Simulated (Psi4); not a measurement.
# SiH4O2 (Si(OH)2H2) at MP3/6-31+G(d,p) (Cholesky decomposition, Cartesian functions)

What is the energy difference between two shapes of SiH4O2 (Si(OH)2H2) at MP3/6-31+G** (Cholesky decomposition, Cartesian functions)? 

The calculation is run with Psi4 1.11.

4 further runs of the same task are left out: 1 that didn't finish, 3 set aside as unsound or not needed.

## (1) The structure to begin with

SiH4O2 has 7 atoms, charge 0, and is taken as a singlet. As SMILES, `[H][Si]([H])(O)O`. The shape is that of a GFN2-xTB optimisation. This is one conformer, not always the lowest.

Bond lengths: Si1–O2 1.634 Å, Si1–O4 1.617 Å, O2–H3 0.951 Å, O4–H5 0.954 Å, Si1–H6 1.456 Å, Si1–H7 1.462 Å. Angles: O2–Si1–O4 105.5°, Si1–O2–H3 120.5°, O2–Si1–H6 111.7°, O2–Si1–H7 109.2°, O4–Si1–H6 106.2°, O4–Si1–H7 110.7°, Si1–O4–H5 119.4°, H6–Si1–H7 113.2°.

## (2) A single-point energy at MP3/6-31+G(d,p) (Cholesky decomposition, Cartesian functions)

Contents of job.dat:

```
memory 1600 MB

molecule geom {
  Si    -0.47668341     0.12033776    -0.65492238
  O     -0.37361775     0.08407392     2.43067913
  H     -1.88165699     0.24008970     3.39502526
  O      2.42674849    -0.13768545    -1.57193088
  H      3.65408782    -0.81995217    -0.44261165
  H     -1.37339626     2.53727858    -1.61577253
  H     -1.97548190    -2.02414234    -1.54046694
  units au
}

set basis 6-31+G**
set scf_type cd
set mp_type conv

E, wfn = energy('mp3', return_wfn=True)
```

Command:

```
$ psi4 -i job.dat -o job.out -n 1
```

job.out:

```text
[...]
  Running in c1 symmetry.
[...]
  Nuclear repulsion =  122.218765949476975
[...]
  Multiplicity = 1
[...]
  Nalpha       = 17
  Nbeta        = 17
[...]
    Number of basis functions: 81
[...]
   @RHF iter   1:  -440.92224067168104   -7.13242e-01   7.43674e-03 ADIIS/DIIS
[...]
   @RHF iter  11:  -441.06973876323661   -2.72848e-12   3.95535e-09 DIIS
[...]
    Orbital Energies [Eh]
    ---------------------
    Doubly Occupied:
       1A    -68.807193     2A    -20.577918     3A    -20.567282
       4A     -6.158330     5A     -4.266258     6A     -4.265238
       7A     -4.263866     8A     -1.366401     9A     -1.338270
      10A     -0.783359    11A     -0.718380    12A     -0.623775
      13A     -0.583546    14A     -0.551810    15A     -0.527069
      16A     -0.517790    17A     -0.447451
[...]
  @RHF Final Energy:  -441.06973876323661
   => Energetics <=
    Nuclear Repulsion Energy =            122.2187659494769747
    One-Electron Energy =                -853.8491355331379964
    Two-Electron Energy =                 290.5606308204244215
    Total Energy =                       -441.0697387632366144
[...]
 Multipole Moments:
 ------------------------------------------------------------------------------------
     Multipole            Electronic (a.u.)      Nuclear  (a.u.)        Total (a.u.)
 ------------------------------------------------------------------------------------
 L = 1.  Multiply by 2.5417464519 to convert [e a0] to [Debye]
 Dipole X            :          0.7774885           -1.3424591           -0.5649707
 Dipole Y            :         -0.0523094           -0.1081995           -0.1605089
 Dipole Z            :          0.4895918            0.0433563            0.5329481
 Magnitude           :                                                    0.7930881
[...]
	SCS-MP2 Total Energy (a.u.)        :  -441.55111500975096
	SOS-MP2 Total Energy (a.u.)        :  -441.54690155218401
[...]
	SOS-PI-MP2 Total Energy (a.u.)     :  -441.58360638210303
[...]
	MP2 Total Energy (a.u.)            :  -441.55954192488468
[...]
	SCS-MP3 Total Energy (a.u.)        :  -441.55421370370459
[...]
	MP3 Total Energy (a.u.)            :  -441.57193670069933
[...]
```

Run time: 6.6 s. Hardware: 1 thread of Intel Xeon Platinum 8488C (Sapphire Rapids), shared host; peak memory 0.48 GiB.

## (3) The distorted shape at the same level

Contents of input.json:

```json
{
  "schema_name": "qcschema_input",
  "schema_version": 1,
  "molecule": {
    "schema_name": "qcschema_molecule",
    "schema_version": 2,
    "symbols": ["Si", "O", "H", "O", "H", "H", "H"],
    "geometry": [-0.50908088, 0.25775864, -0.66453542, -0.27914278, 0.24342507, 2.22464229, -1.62789512, 0.31919931, 3.28763024, 2.54427812, -0.38011274, -1.63542001, 3.62179051, -0.51491068, -0.79030614, -1.4838035, 2.66792101, -1.44740171, -2.07967573, -1.89257394, -1.63558253],
    "molecular_charge": 0,
    "molecular_multiplicity": 1
  },
  "driver": "energy",
  "model": {
    "method": "mp3",
    "basis": "6-31+G**"
  },
  "keywords": {
    "scf_type": "cd",
    "mp_type": "conv"
  }
}
```

Command:

```
$ psi4 --qcschema input.json -n 1 --memory 1600MB
```

stdout:

```text
[...]
  Running in c1 symmetry.
[...]
  Nuclear repulsion =  124.067575824299695
[...]
  Multiplicity = 1
[...]
  Nalpha       = 17
  Nbeta        = 17
[...]
    Number of basis functions: 81
[...]
   @RHF iter   1:  -440.80714668095538   -4.84810e-01   7.82045e-03 DIIS/ADIIS
[...]
   @RHF iter  11:  -440.96278968442618   -2.16005e-12   3.66288e-09 DIIS
[...]
    Orbital Energies [Eh]
    ---------------------
    Doubly Occupied:
       1A    -68.816012     2A    -20.583936     3A    -20.531938
       4A     -6.166802     5A     -4.275939     6A     -4.272799
       7A     -4.272183     8A     -1.409605     9A     -1.385430
      10A     -0.827045    11A     -0.750875    12A     -0.645652
      13A     -0.598673    14A     -0.556177    15A     -0.520447
      16A     -0.512952    17A     -0.450018
[...]
  @RHF Final Energy:  -440.96278968442618
   => Energetics <=
    Nuclear Repulsion Energy =            124.0675758242996949
    One-Electron Energy =                -856.9077626441285247
    Two-Electron Energy =                 291.8773971354027026
    Total Energy =                       -440.9627896844261841
[...]
 Multipole Moments:
 ------------------------------------------------------------------------------------
     Multipole            Electronic (a.u.)      Nuclear  (a.u.)        Total (a.u.)
 ------------------------------------------------------------------------------------
 L = 1.  Multiply by 2.5417464519 to convert [e a0] to [Debye]
 Dipole X            :          0.6244798           -1.4167895           -0.7923097
 Dipole Y            :          0.0885393            0.1147994            0.2033387
 Dipole Z            :          0.7371333            0.0083674            0.7455006
 Magnitude           :                                                    1.1067396
[...]
	SCS-MP2 Total Energy (a.u.)        :  -441.43291095021129
	SOS-MP2 Total Energy (a.u.)        :  -441.42888422316042
[...]
	SOS-PI-MP2 Total Energy (a.u.)     :  -441.46473764921689
[...]
	MP2 Total Energy (a.u.)            :  -441.44096440431309
[...]
	SCS-MP3 Total Energy (a.u.)        :  -441.43662210142679
[...]
	MP3 Total Energy (a.u.)            :  -441.45580900917503
[...]
```

The result, in JSON:

```text
{
 "driver": "energy",
 "model": {
  "method": "mp3",
  "basis": "6-31+G**"
 },
 "success": true,
 "return_result": -441.455809009175,
 "properties": {
  "calcinfo_nbasis": 81,
  "calcinfo_nmo": 81,
  "calcinfo_nalpha": 17,
  "calcinfo_nbeta": 17,
  "calcinfo_natom": 7,
  "nuclear_repulsion_energy": 124.0675758242997,
  "return_energy": -441.455809009175,
  "scf_one_electron_energy": -856.9077626441285,
  "scf_two_electron_energy": 291.8773971354027,
  "scf_dipole_moment": [-0.792309718124037, 0.2033387371595139, 0.7455006398683671],
  "scf_total_energy": -440.9627896844262,
  "scf_iterations": 11,
  "mp2_same_spin_correlation_energy": -0.11964045932208611,
  "mp2_opposite_spin_correlation_energy": -0.3585342605648014,
  "mp2_singles_energy": 0.0,
  "mp2_doubles_energy": -0.47817471988688753,
  "mp2_correlation_energy": -0.4781747198869084,
  "mp2_total_energy": -441.4409644043131
 }
}
```

Wall time 7.2 s (1 thread of Intel Xeon Platinum 8488C (Sapphire Rapids), shared host); peak memory 0.47 GiB.

## (4) Outcome

At MP3/6-31+G** (Cholesky decomposition, Cartesian functions):

| quantity | value |
| --- | --- |
| first shape: total energy | -441.57194 Eh |
| first shape: HOMO energy (Hartree–Fock orbitals) | -12.18 eV |
| first shape: LUMO energy (Hartree–Fock orbitals) | 1.66 eV |
| first shape: HOMO–LUMO gap (Hartree–Fock orbitals) | 13.83 eV |
| first shape: correlation energy | -502.2 mEh |
| distorted shape: total energy | -441.45581 Eh |
| distorted shape: HOMO energy (Hartree–Fock orbitals) | -12.25 eV |
| distorted shape: LUMO energy (Hartree–Fock orbitals) | 1.52 eV |
| distorted shape: HOMO–LUMO gap (Hartree–Fock orbitals) | 13.76 eV |
| distorted shape: correlation energy | -493.0 mEh |
| energy change with the atoms displaced | 3.160 eV |

With the atoms displaced the energy rises by 3.16 eV (73 kcal/mol). The first shape isn't relaxed at this level, so the change isn't measured from a minimum.
